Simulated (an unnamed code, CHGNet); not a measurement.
For fluorite BaF2, the machine-learned potential CHGNet 0.3.0 (trained on PBE and PBE+U data) gives:

| Property | Value |
|---|---|
| lattice constant a | 6.271 Å |
| elastic constant C11 | 74.1 GPa |
| elastic constant C44 | 18.2 GPa |
| Voigt–Reuss–Hill shear modulus | 17.0 GPa |

Q: What does HSE06 in the unnamed code (PAW) give for the same quantities?

A: 
- lattice constant a: 6.208 Å (shrinks by 1.0 %)
- elastic constant C11: 92.6 GPa (goes up by 25 %)
- elastic constant C44: 25.5 GPa (grows by 40 %)
- Voigt–Reuss–Hill shear modulus: 25.8 GPa (grows by 52 %)

Changes are worked out from the printed values.

Unless a cell is named, each level is at its own relaxed cell (CHGNet 0.3.0 20.55, HSE06 19.93 Å³/atom).

The unnamed code's density-functional and Hartree–Fock values are scalar-relativistic unless marked +SOC, with PAW data made under PBE.

The unnamed code is a quantum-chemistry and plane-wave program.
